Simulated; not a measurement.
The molecule CS, closed-shell singlet (the spin of the measured ground state).

D_e counts from the fitted minimum to each atom's lowest state at the same level, without counterpoise. The singlet is restricted.

Correlated levels freeze the cores. CBS(a, b) extrapolates the correlation energy as X⁻³ and adds the Hartree–Fock energy of set b.

The values were computed with Gaussian orbitals.

PBE/def2-TZVPP gives 7.802 eV for the bond energy D_e.

Task: Where do these levels fall relative to PBE: r2SCAN/def2-TZVPP, PBE0/def2-TZVPP, wB97M-V/def2-TZVPP, B2PLYP/def2-TZVPP, CCSD(T)/CBS(def2-TZVPP, def2-QZVPP).

Result: r2SCAN/def2-TZVPP -0.477; PBE0/def2-TZVPP -0.507; wB97M-V/def2-TZVPP -0.337; B2PLYP/def2-TZVPP -0.482; CCSD(T)/CBS(def2-TZVPP, def2-QZVPP) -0.427 eV. 0 of 5 lie above PBE; the widest gap is to PBE0/def2-TZVPP. Against measured D0 [from 0 K enthalpies of formation in NIST CCCBDB] plus the zero-point energy at CCSD(T)/CBS(aug-cc-pV(Q+d)Z, aug-cc-pV(5+d)Z); spin–orbit terms not removed, 7.469 eV, PBE is off by 0.333 eV.
